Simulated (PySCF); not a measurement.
Species: 1,1-dichloropropane, C3H6Cl2.
Atom-mapped SMILES: `[CH3:1][CH2:2][CH:3]([Cl:4])[Cl:5]` (hydrogens: H6, H7, H8 on C1; H9, H10 on C2; H11 on C3)

Computed, not measured: TDDFT PBE0/def2-SVPD, vertical, gas phase, core orbitals frozen in the response in PySCF 2.14.0, density-fitted response routines. The structure is a single GFN2-xTB conformer in the gas phase; no vibrational or solvent corrections. Torsions of this conformer, `[CH3:1][CH2:2][CH:3]([Cl:4])[Cl:5]`: C1–C2–C3–Cl4 67°.

| state | E (eV) | E (hartree) | f | \|μ\| (D) | main configurations (H = HOMO, L = LUMO) |
| --- | --- | --- | --- | --- | --- |
| S1 | 7.00 | 0.2572 | 0.0022 | 0.29 | H-1→L (56%), H→L (39%) |
| S2 | 7.06 | 0.2594 | 0.020 | 0.86 | H→L (54%), H-1→L (39%) |
| S3 | 7.42 | 0.2727 | 0.0015 | 0.23 | H-2→L (72%), H-1→L+1 (17%) |
| S4 | 7.60 | 0.2794 | 0.0083 | 0.54 | H→L+1 (49%), H-3→L (31%) |
| S5 | 7.81 | 0.2870 | 0.0003 | 0.09 | H-1→L+1 (53%), H-2→L (25%), H→L+1 (11%) |
| S6 | 7.92 | 0.2910 | 0.0004 | 0.12 | H-3→L (66%), H→L+1 (21%), H-1→L+1 (8%) |

Triplets (Tamm–Dancoff): T1 6.30 eV, H→L (86%); T2 6.40 eV, H-1→L (82%).

The lowest singlet lies at 7.00 eV (177 nm, vacuum ultraviolet) and is very weak; its leading configuration is HOMO-1→LUMO (56%). The most intense listed level is S2 at 7.06 eV (176 nm, f = 0.020), 0.06 eV above S1. Löwdin shares by element: HOMO chlorine 92%; LUMO chlorine 63%, carbon 24% or more. The oscillator strengths of these states sum to 0.032; summed over the whole spectrum of an exact calculation they would give the number of electrons, 58 (Thomas–Reiche–Kuhn). Weighted by f, the mean energy of these states is 7.23 eV. Of the 6 states listed, 1 reaches f = 0.01 and 2 stay under 0.0005. Only the lowest 6 singlets were computed, as vertical energies without vibronic structure.

The run took 11 s wall on one thread of an Arm Neoverse V2 (shared host), and the process peaked at 0.70 GiB of memory.
